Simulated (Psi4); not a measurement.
# CF (SMILES [C]F): UHSE06/cc-pVTZ

Aim: the vertical ionisation energy of CF at UHSE06/cc-pVTZ, from 2 runs. 

The calculation is run with Psi4 1.11.

### Step 1. The structure to begin with

The species is CF (2 atoms), meant as a doublet with charge 0. As SMILES, `[C]F`. The coordinates come from a PBE0-D4/def2-TZVP relaxation.

Bond lengths: C1–F2 1.268 Å.

### Step 2. Energy and forces at UHSE06/cc-pVTZ

Input file input.dat:

```
memory 1600 mb

molecule molecule1 {
  0 2
  C
  F 1 1.26824
  units angstrom
  symmetry c1
}

set globals {
  basis                cc-pVTZ
  reference            uks
  puream               true
  e_convergence        1e-09
  d_convergence        1e-08
  scf_type             pk
  dft_radial_points    99
  dft_spherical_points 590
  maxiter              100
}

gradient("hse06")
```

On the command line:

```sh
$ psi4 -n 1 input.dat output.dat
```

output.dat:

```text
[...]
  Running in c1 symmetry.
[...]
  Nuclear repulsion =   22.531673323803066
[...]
  Multiplicity = 2
[...]
  Nalpha       = 8
  Nbeta        = 7
[...]
    Number of basis functions: 60
[...]
   @UKS iter   1:  -137.68574415600253   -3.49313e-01   3.07782e-03 ADIIS/DIIS
[...]
   @UKS iter  10:  -137.70188544146799   -2.62901e-11   8.56612e-09 DIIS
[...]
   @S^2 Observed:                7.543833894E-01
[...]
    Orbital Energies [Eh]
    ---------------------
    Alpha Occupied:
       1A    -24.864808     2A    -10.357421     3A     -1.348709
       4A     -0.704616     5A     -0.561004     6A     -0.546394
       7A     -0.413457     8A     -0.211713
    Alpha Virtual:
       9A     -0.112030    10A      0.122630    11A      0.276768
      12A      0.293816    13A      0.310271    14A      0.385807
      15A      0.624456    16A      0.627527    17A      0.629131
      18A      0.720086    19A      0.723088    20A      0.828406
      21A      0.830587    22A      1.088475    23A      1.450510
      24A      1.850731    25A      1.851433    26A      1.878477
[...]
  @UKS Final Energy:  -137.70188544146799
   => Energetics <=
    Nuclear Repulsion Energy =             22.5316733238030658
    One-Electron Energy =                -234.1145261078190742
    Two-Electron Energy =                  85.9354337250923237
    DFT Exchange-Correlation Energy =     -12.0544663825443052
    Empirical Dispersion Energy =           0.0000000000000000
    VV10 Nonlocal Energy =                  0.0000000000000000
    Total Energy =                       -137.7018854414679936
[...]
 Multipole Moments:
 ------------------------------------------------------------------------------------
     Multipole            Electronic (a.u.)      Nuclear  (a.u.)        Total (a.u.)
 ------------------------------------------------------------------------------------
 L = 1.  Multiply by 2.5417464519 to convert [e a0] to [Debye]
 Dipole X            :         -0.0000000            0.0000000           -0.0000000
 Dipole Y            :         -0.0000000            0.0000000           -0.0000000
 Dipole Z            :          0.7812385           -0.4631463            0.3180922
 Magnitude           :                                                    0.3180922
[...]
  -Total Gradient:
     Atom            X                  Y                   Z
    ------   -----------------  -----------------  -----------------
       1       -0.000000000000    -0.000000000000     0.001194508230
       2        0.000000000000    -0.000000000000    -0.001182638083
[...]
```

Run time: 11 s. Hardware: 1 thread of AMD EPYC 9B14 (Zen 4), shared host; peak memory 0.45 GiB.

### Step 3. The singlet cation

Input file run.py:

```python
import numpy as np
from ase.calculators.psi4 import Psi4
from ase import Atoms

mol = Atoms(['C', 'F'], positions=[
    [0.000000, 0.000000, 0.003080],
    [0.000000, 0.000000, 1.271320],
])
calc = Psi4(atoms=mol, method='hse06', basis='cc-pVTZ', memory='1600MB', num_threads=1, charge=1, multiplicity=1, label='calc', reference='rks')
calc.psi4.set_options({'puream': True, 'e_convergence': 1e-09, 'd_convergence': 1e-08, 'scf_type': 'pk', 'dft_radial_points': 99, 'dft_spherical_points': 590})
mol.calc = calc

forces = mol.get_forces()
print(f'energy: {mol.get_potential_energy():.6f} eV')
print('forces / eV A^-1')
print(np.round(forces, 5))
```

On the command line:

```sh
$ python run.py
```

calc.dat:

```text
[...]
  Running in c1 symmetry.
[...]
  Nuclear repulsion =   22.531673323803066
[...]
  Multiplicity = 1
[...]
  Nalpha       = 7
  Nbeta        = 7
[...]
    Number of basis functions: 60
[...]
   @RKS iter   1:  -137.32521789688303    1.12135e-02   2.90416e-03 ADIIS/DIIS
[...]
   @RKS iter   9:  -137.34192748277121   -6.08225e-12   1.11328e-09 DIIS
[...]
    Orbital Energies [Eh]
    ---------------------
    Doubly Occupied:
       1A    -25.292933     2A    -10.876462     3A     -1.750989
       4A     -1.094398     5A     -0.933027     6A     -0.933027
       7A     -0.805843
[...]
  @RKS Final Energy:  -137.34192748277121
   => Energetics <=
    Nuclear Repulsion Energy =             22.5316733238030658
    One-Electron Energy =                -227.9351497507805107
    Two-Electron Energy =                  79.7775564470881307
    DFT Exchange-Correlation Energy =     -11.7160075028818937
    Empirical Dispersion Energy =           0.0000000000000000
    VV10 Nonlocal Energy =                  0.0000000000000000
    Total Energy =                       -137.3419274827712115
[...]
 Multipole Moments:
 ------------------------------------------------------------------------------------
     Multipole            Electronic (a.u.)      Nuclear  (a.u.)        Total (a.u.)
 ------------------------------------------------------------------------------------
 L = 1.  Multiply by 2.5417464519 to convert [e a0] to [Debye]
 Dipole X            :         -0.0000000            0.0000000           -0.0000000
 Dipole Y            :         -0.0000000            0.0000000           -0.0000000
 Dipole Z            :         -0.2184899           -0.4631463           -0.6816362
 Magnitude           :                                                    0.6816362
[...]
  -Total Gradient:
     Atom            X                  Y                   Z
    ------   -----------------  -----------------  -----------------
       1       -0.000000000000    -0.000000000000    -0.131856923397
       2       -0.000000000000    -0.000000000000     0.131871133641
[...]
```

Standard output:

```text
energy: -3737.264206 eV
forces / eV A^-1
[[ 0.       0.       6.78036]
 [ 0.       0.      -6.78109]]
```

Wall time 9.9 s (1 thread of AMD EPYC 9B14 (Zen 4), shared host); peak memory 0.47 GiB.

### Step 4. Summary of results

At UHSE06/cc-pVTZ:

| quantity | value |
| --- | --- |
| doublet CF: total energy | -137.70189 Eh |
| doublet CF: dipole moment | 0.81 D |
| doublet CF: HOMO energy (highest over α and β) | -5.76 eV |
| doublet CF: LUMO energy (lowest over α and β) | -3.05 eV |
| doublet CF: ⟨S²⟩ | 0.754 |
| doublet CF: largest force on an atom | 0.061 eV/Å |
| singlet cation: total energy | -137.34193 Eh |
| singlet cation: HOMO energy | -21.93 eV |
| singlet cation: LUMO energy | -13.77 eV |
| singlet cation: HOMO–LUMO gap | 8.16 eV |
| singlet cation: largest force on an atom | 6.781 eV/Å |
| vertical ionisation energy (to the singlet cation) | 9.795 eV |

**Reading.** Removing an electron at fixed nuclei costs 9.79 eV (226 kcal/mol). 
